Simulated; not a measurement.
Born–Oppenheimer molecular dynamics of ClH4OSi (7 atoms, charge 0, multiplicity 2). It starts at the highest image of a converged band, a first-order saddle point between two minima.

These are results of UKS B3LYP/def2-mTZVP, not measurements.

| Property | Result |
| --- | --- |
| ensemble | NVE (velocity Verlet) |
| time step | 0.5 fs |
| steps asked | 200 |
| starting velocities drawn for | 100 K |
| seed | 7736 |

Frames 0.5 fs apart, positions in Å, forces in eV/Å.

Velocities at 0 fs (Å/ps):

```
Si -0.03 -0.50 2.08
H -6.84 -2.25 5.64
H -10.39 13.07 4.31
O -0.56 0.02 -1.09
H 15.10 10.00 0.99
H -0.06 -10.72 -14.76
Cl 0.33 0.10 -1.05
```

```xyz
7
Properties=species:S:1:pos:R:3:forces:R:3 time_fs=0 energy_less_start_eV=0.000 T=100
Si -0.011 -0.019 -0.070 -0.02 0.01 0.00
H -0.026 0.018 1.861 0.01 0.00 -0.03
H 1.402 0.069 -0.493 0.00 0.00 -0.01
O -0.794 1.277 -0.732 0.01 -0.01 0.01
H -1.757 1.321 -0.666 0.01 0.00 0.00
H -0.649 -1.316 -0.418 0.00 0.00 0.00
Cl -0.017 -0.029 3.295 -0.01 0.00 0.03
7
Properties=species:S:1:pos:R:3:forces:R:3 time_fs=0.5 energy_less_start_eV=0.002 T=97
Si -0.011 -0.020 -0.069 -0.16 -0.05 -0.05
H -0.029 0.017 1.864 0.01 0.00 -0.04
H 1.396 0.076 -0.491 0.09 0.00 -0.03
O -0.794 1.277 -0.733 0.41 -0.05 0.00
H -1.749 1.326 -0.666 -0.38 0.01 0.03
H -0.649 -1.322 -0.425 0.05 0.09 0.03
Cl -0.016 -0.029 3.295 -0.01 0.00 0.06
7
Properties=species:S:1:pos:R:3:forces:R:3 time_fs=1 energy_less_start_eV=0.008 T=88
Si -0.011 -0.020 -0.068 -0.30 -0.11 -0.09
H -0.032 0.016 1.867 0.01 0.00 -0.06
H 1.391 0.082 -0.489 0.18 -0.01 -0.05
O -0.795 1.277 -0.733 0.77 -0.09 -0.01
H -1.742 1.331 -0.665 -0.74 0.03 0.06
H -0.649 -1.327 -0.432 0.09 0.18 0.06
Cl -0.016 -0.029 3.294 -0.01 0.00 0.09
7
Properties=species:S:1:pos:R:3:forces:R:3 time_fs=1.5 energy_less_start_eV=0.015 T=77
Si -0.011 -0.020 -0.067 -0.43 -0.16 -0.14
H -0.036 0.015 1.869 0.01 0.00 -0.07
H 1.387 0.089 -0.487 0.26 -0.01 -0.06
O -0.795 1.277 -0.734 1.03 -0.13 -0.01
H -1.738 1.336 -0.664 -0.99 0.05 0.08
H -0.648 -1.332 -0.440 0.14 0.25 0.09
Cl -0.016 -0.029 3.294 -0.01 0.00 0.11
7
Properties=species:S:1:pos:R:3:forces:R:3 time_fs=2 energy_less_start_eV=0.021 T=69
Si -0.011 -0.021 -0.066 -0.54 -0.20 -0.18
H -0.039 0.013 1.871 0.01 0.00 -0.08
H 1.383 0.095 -0.485 0.32 -0.01 -0.08
O -0.795 1.277 -0.734 1.15 -0.15 -0.01
H -1.735 1.341 -0.664 -1.11 0.05 0.09
H -0.648 -1.336 -0.447 0.17 0.32 0.11
Cl -0.016 -0.029 3.293 -0.01 0.00 0.14
7
Properties=species:S:1:pos:R:3:forces:R:3 time_fs=2.5 energy_less_start_eV=0.023 T=65
Si -0.011 -0.021 -0.065 -0.63 -0.24 -0.22
H -0.042 0.012 1.874 0.01 -0.01 -0.10
H 1.380 0.102 -0.484 0.38 -0.02 -0.08
O -0.794 1.277 -0.735 1.10 -0.15 0.00
H -1.735 1.346 -0.662 -1.05 0.05 0.09
H -0.647 -1.339 -0.453 0.20 0.37 0.14
Cl -0.016 -0.029 3.293 -0.01 0.00 0.17
7
Properties=species:S:1:pos:R:3:forces:R:3 time_fs=3 energy_less_start_eV=0.023 T=65
Si -0.012 -0.021 -0.064 -0.69 -0.26 -0.25
H -0.046 0.011 1.876 0.01 -0.01 -0.11
H 1.378 0.108 -0.482 0.41 -0.03 -0.09
O -0.794 1.277 -0.736 0.90 -0.14 0.02
H -1.738 1.352 -0.661 -0.84 0.03 0.08
H -0.645 -1.342 -0.460 0.22 0.40 0.16
Cl -0.016 -0.029 3.292 -0.01 0.00 0.19
7
Properties=species:S:1:pos:R:3:forces:R:3 time_fs=3.5 energy_less_start_eV=0.022 T=67
Si -0.012 -0.021 -0.063 -0.72 -0.26 -0.29
H -0.049 0.010 1.877 0.02 -0.01 -0.12
H 1.376 0.114 -0.481 0.42 -0.03 -0.08
O -0.794 1.277 -0.736 0.58 -0.11 0.05
H -1.742 1.357 -0.660 -0.51 -0.01 0.06
H -0.643 -1.343 -0.466 0.23 0.42 0.17
Cl -0.015 -0.029 3.292 -0.01 0.00 0.21
7
Properties=species:S:1:pos:R:3:forces:R:3 time_fs=4 energy_less_start_eV=0.021 T=68
Si -0.012 -0.022 -0.062 -0.73 -0.25 -0.32
H -0.052 0.009 1.879 0.02 -0.01 -0.13
H 1.376 0.121 -0.480 0.42 -0.04 -0.07
O -0.793 1.277 -0.737 0.20 -0.07 0.08
H -1.748 1.363 -0.658 -0.13 -0.05 0.03
H -0.640 -1.344 -0.471 0.24 0.42 0.18
Cl -0.015 -0.029 3.291 -0.01 0.00 0.23
7
Properties=species:S:1:pos:R:3:forces:R:3 time_fs=4.5 energy_less_start_eV=0.022 T=66
Si -0.013 -0.022 -0.061 -0.70 -0.23 -0.36
H -0.055 0.008 1.880 0.02 -0.01 -0.14
H 1.377 0.127 -0.479 0.39 -0.05 -0.06
O -0.792 1.277 -0.737 -0.18 -0.02 0.12
H -1.755 1.368 -0.656 0.25 -0.10 0.01
H -0.637 -1.343 -0.476 0.23 0.41 0.18
Cl -0.015 -0.029 3.291 -0.01 0.00 0.25
7
Properties=species:S:1:pos:R:3:forces:R:3 time_fs=5 energy_less_start_eV=0.025 T=62
Si -0.013 -0.023 -0.060 -0.64 -0.19 -0.39
H -0.058 0.006 1.881 0.02 -0.01 -0.15
H 1.379 0.133 -0.479 0.34 -0.06 -0.04
O -0.792 1.276 -0.738 -0.51 0.03 0.15
H -1.760 1.373 -0.655 0.58 -0.15 -0.02
H -0.634 -1.342 -0.481 0.22 0.38 0.18
Cl -0.015 -0.029 3.290 -0.01 0.00 0.26
7
Properties=species:S:1:pos:R:3:forces:R:3 time_fs=5.5 energy_less_start_eV=0.028 T=57
Si -0.013 -0.023 -0.060 -0.57 -0.13 -0.42
H -0.061 0.005 1.881 0.02 -0.01 -0.16
H 1.381 0.139 -0.478 0.28 -0.08 -0.01
O -0.791 1.276 -0.738 -0.76 0.06 0.17
H -1.764 1.378 -0.653 0.83 -0.19 -0.04
H -0.629 -1.339 -0.485 0.20 0.34 0.18
Cl -0.015 -0.029 3.290 -0.01 0.00 0.27
```

Of the whole run (100 fs, mean temperature of the second half 78 K): The conserved energy stayed within 0.078 meV per atom of its start (net change 0.027 meV per atom), so the integration is sound. A run of 0.1 ps of so small a system gives no equilibrium averages.

Run time: 6.9 min on 2 threads of Intel(R) Xeon(R) Platinum 8259CL CPU @ 2.50GHz (Skylake/Cascade Lake) (shared host), peak memory 0.21 GiB.
